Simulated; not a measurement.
C4H6F2, SMILES `F[C@@H]1CC[C@H]1F`, relaxed with RKS PBE-D4/def2-SVP in the Gaussian-basis code of the program from a rough embedded geometry. The force threshold is 0.03 eV/Å; the program also tests the step.

The species carries charge 0 and has multiplicity 1.

Start:

```xyz
12

F     1.471   -1.524   -0.573
C     0.430   -0.978   -0.035
C    -0.468   -0.155   -0.995
C    -0.717    0.845    0.209
C     0.686    0.352    0.730
F     0.762    0.226    2.081
H    -0.157   -1.710    0.587
H    -0.012    0.229   -1.839
H    -1.395   -0.691   -1.262
H    -0.659    1.893   -0.100
H    -1.486    0.642    0.844
H     1.544    0.871    0.354
```

```csv
step,energy (eV),largest force (eV/Å),largest move (Å)
1,-9660.2274,5.920,0.000
2,-9660.8435,1.568,0.079
3,-9660.9148,0.580,0.038
4,-9660.9292,0.093,0.038
5,-9660.9313,0.087,0.044
6,-9660.9326,0.009,0.010
```

End:

```xyz
12

F     1.503   -1.603   -0.590
C     0.418   -0.965   -0.032
C    -0.520   -0.171   -0.965
C    -0.669    0.867    0.180
C     0.663    0.332    0.746
F     0.804    0.253    2.113
H    -0.140   -1.689    0.603
H     0.054    0.235   -1.821
H    -1.427   -0.678   -1.344
H    -0.730    1.940   -0.080
H    -1.500    0.611    0.866
H     1.542    0.869    0.323
```

Run time 6.5 s (4 threads of a server CPU on a shared host); peak host memory 0.16 GiB.
